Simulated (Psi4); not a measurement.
# BHClO (SMILES O[B]Cl): U-wB97M-V/cc-pVDZ (sweep point 7)

Aim: the vertical doublet–quartet gap of BHClO at U-wB97M-V/cc-pVDZ (sweep point 7), from 2 runs. 

The results are computed with Psi4 1.11.

4 further runs of the same task are left out: 4 set aside as unsound or not needed.

## Step 1: The system as given

The species is BHClO (4 atoms), meant as a doublet with charge 0. SMILES: `O[B]Cl`. Geometry: relaxed at PBE0-D4/def2-TZVP.

Bond lengths: O1–B2 1.334 Å, B2–Cl3 1.740 Å, O1–H4 0.961 Å. Angles: O1–B2–Cl3 122.2°, B2–O1–H4 113.5°.

## Step 2: A single-point energy at U-wB97M-V/cc-pVDZ (sweep point 7)

bclho.in

```
memory 1.6 GB

molecule {
  0 2
  O      0.545600     0.191100    -0.589300
  B     -0.429900     0.065600     0.312600
  Cl    -0.557200    -1.323200     1.352900
  H      0.497000     1.006200    -1.096500
  symmetry c1
}

set {
  reference uks
  puream true
  scf_type pk
  dft_radial_points 150
  dft_spherical_points 974
  maxiter 150
}

e = energy("wb97m-v/cc-pVDZ")
print_variables()
```

Command:

```bash
$ psi4 -n 1 bclho.in bclho.out
```

bclho.out (excerpt; [...] marks lines left out):

```text
[...]
  Running in c1 symmetry.
[...]
  Nuclear repulsion =   76.699725451239573
[...]
  Multiplicity = 2
[...]
  Nalpha       = 16
  Nbeta        = 15
[...]
    Number of basis functions: 51
[...]
   @UKS iter   1:  -560.74932316332581   -3.94296e-01   9.65028e-03 ADIIS/DIIS
[...]
   @UKS iter   9:  -560.84378304256927   -3.31280e-08   7.25780e-07 DIIS
[...]
   @S^2 Observed:                7.516867032E-01
[...]
    Orbital Energies [Eh]
    ---------------------
    Alpha Occupied:
       1A   -101.880166     2A    -19.399816     3A     -9.647475
       4A     -7.350362     5A     -7.344385     6A     -7.343692
       7A     -6.998169     8A     -1.196241     9A     -0.962523
      10A     -0.705673    11A     -0.560990    12A     -0.547805
      13A     -0.514545    14A     -0.437776    15A     -0.430406
      16A     -0.287587
    Alpha Virtual:
      17A      0.072444    18A      0.119028    19A      0.212021
      20A      0.262137    21A      0.325895    22A      0.360037
      23A      0.391250    24A      0.527214    25A      0.580142
[...]
  @UKS Final Energy:  -560.84378304256927
   => Energetics <=
    Nuclear Repulsion Energy =             76.6997254512395727
    One-Electron Energy =                -924.7691262248422390
    Two-Electron Energy =                 318.2544037543271997
    DFT Exchange-Correlation Energy =     -31.1572444416197243
    Empirical Dispersion Energy =           0.0000000000000000
    VV10 Nonlocal Energy =                  0.1284584183258194
    Total Energy =                       -560.8437830425692709
[...]
 Multipole Moments:
 ------------------------------------------------------------------------------------
     Multipole            Electronic (a.u.)      Nuclear  (a.u.)        Total (a.u.)
 ------------------------------------------------------------------------------------
 L = 1.  Multiply by 2.5417464519 to convert [e a0] to [Debye]
 Dipole X            :         -0.9964182            1.1680124            0.1715942
 Dipole Y            :         -0.8426221            1.4825614            0.6399394
 Dipole Z            :          1.4015065           -1.9754999           -0.5739934
 Magnitude           :                                                    0.8766045
[...]
```

Wall time 66 s (1 thread of Intel Xeon Platinum 8275CL at 3.00GHz (Skylake/Cascade Lake), shared host); peak memory 1.3 GiB.

## Step 3: The quartet

input.dat

```
memory 1600 mb

molecule m {
  0 4
  O      0.545600     0.191100    -0.589300
  B     -0.429900     0.065600     0.312600
  Cl    -0.557200    -1.323200     1.352900
  H      0.497000     1.006200    -1.096500
  symmetry c1
}

set basis cc-pVDZ
set reference uks
set puream true
set scf_type pk
set dft_radial_points 150
set dft_spherical_points 974
set maxiter 150

energy_value, wavefunction = energy('wb97m-v', return_wfn=True)
```

Command:

```bash
$ psi4 -i input.dat -o output.dat -n 1
```

output.dat (excerpt; [...] marks lines left out):

```text
[...]
  Running in c1 symmetry.
[...]
  Nuclear repulsion =   76.699725451239573
[...]
  Multiplicity = 4
[...]
  Nalpha       = 17
  Nbeta        = 14
[...]
    Number of basis functions: 51
[...]
   @UKS iter   1:  -560.40054246873774   -4.55148e-02   1.13256e-02 ADIIS/DIIS
[...]
   @UKS iter  12:  -560.55356256342702   -1.92200e-08   7.75560e-07 DIIS
[...]
   @S^2 Observed:                3.753031606E+00
[...]
    Orbital Energies [Eh]
    ---------------------
    Alpha Occupied:
       1A   -102.021859     2A    -19.333800     3A     -9.784172
       4A     -7.499531     5A     -7.480809     6A     -7.475543
       7A     -6.902801     8A     -1.140321     9A     -1.074067
      10A     -0.683352    11A     -0.610521    12A     -0.569485
      13A     -0.546628    14A     -0.503355    15A     -0.454736
      16A     -0.263913    17A     -0.144653
    Alpha Virtual:
      18A      0.149387    19A      0.196731    20A      0.268374
      21A      0.302955    22A      0.379313    23A      0.412343
      24A      0.510521    25A      0.533494    26A      0.579103
[...]
  @UKS Final Energy:  -560.55356256342702
   => Energetics <=
    Nuclear Repulsion Energy =             76.6997254512395727
    One-Electron Energy =                -923.3498499848050187
    Two-Electron Energy =                 317.1150920456058202
    DFT Exchange-Correlation Energy =     -31.1468594537683394
    Empirical Dispersion Energy =           0.0000000000000000
    VV10 Nonlocal Energy =                  0.1283293783009387
    Total Energy =                       -560.5535625634270218
[...]
 Multipole Moments:
 ------------------------------------------------------------------------------------
     Multipole            Electronic (a.u.)      Nuclear  (a.u.)        Total (a.u.)
 ------------------------------------------------------------------------------------
 L = 1.  Multiply by 2.5417464519 to convert [e a0] to [Debye]
 Dipole X            :         -1.1520900            1.1680124            0.0159224
 Dipole Y            :         -2.1875861            1.4825614           -0.7050247
 Dipole Z            :          2.4361038           -1.9754999            0.4606039
 Magnitude           :                                                    0.8423000
[...]
```

It took 86 s on 1 thread of Intel Xeon Platinum 8275CL at 3.00GHz (Skylake/Cascade Lake), shared host; peak memory 1.3 GiB.

## Step 4: What came out

Level: U-wB97M-V/cc-pVDZ (sweep point 7).

| quantity | value |
| --- | --- |
| doublet: total energy | -560.84378 Eh |
| doublet: dipole moment | 2.23 D |
| doublet: HOMO energy (highest over α and β) | -7.83 eV |
| doublet: LUMO energy (lowest over α and β) | 0.29 eV |
| doublet: ⟨S²⟩ | 0.752 |
| quartet: total energy | -560.55356 Eh |
| quartet: dipole moment | 2.14 D |
| quartet: HOMO energy (highest over α and β) | -3.94 eV |
| quartet: ⟨S²⟩ | 3.753 |
| vertical energy of the quartet above the doublet | 7.897 eV |

**Reading.** At this shape the quartet lies 7.90 eV (762 kJ/mol) above the doublet.
